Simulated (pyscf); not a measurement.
ethylene (H₂C=CH₂) + Zn [singlet] + water (H₂O) → H₃C–CH₂–Zn–OH (multi-bond step; singlet surface; H–O broken, C–H, C–Zn, O–Zn formed). Structures and frequencies: ωB97X-D3(BJ)/def2-SVP in PySCF. Energies in kcal/mol from the separated reactants.

```json
[
 {"level": "ωB97X-D3(BJ)/def2-TZVP", "barrier": "36.1", "reaction energy": "-39.7"},
 {"level": "PBE/def2-TZVP", "barrier": "25.6", "reaction energy": "-32.5"},
 {"level": "r²SCAN/def2-TZVP", "barrier": "23.8", "reaction energy": "-39.1"},
 {"level": "B3LYP-D3(BJ)/def2-TZVP", "barrier": "36.0", "reaction energy": "-27.6"},
 {"level": "PBE0-D3(BJ)/def2-TZVP", "barrier": "29.1", "reaction energy": "-36.0"},
 {"level": "HF/def2-TZVP", "barrier": "70.4", "reaction energy": "-16.8"}
]
```

The functionals in the table span 12.3 kcal/mol in this barrier, from r²SCAN to ωB97X-D3(BJ)/def2-TZVP. On the reactant side the descent ends in a complex (not fully relaxed), 4.3 kcal/mol under the separated species and 40.5 kcal/mol under the saddle at ωB97X-D3(BJ)/def2-TZVP. This is the saddle that the search found; another between the same sides may lie lower. The saddle was optimised with a restricted solution (⟨S²⟩ = 0) that is unstable towards spin polarisation, so a lower, spin-polarised solution exists at that structure, biradical character is likely and the barriers are less safe. Elements up to Kr have no core potential and no relativistic terms here.
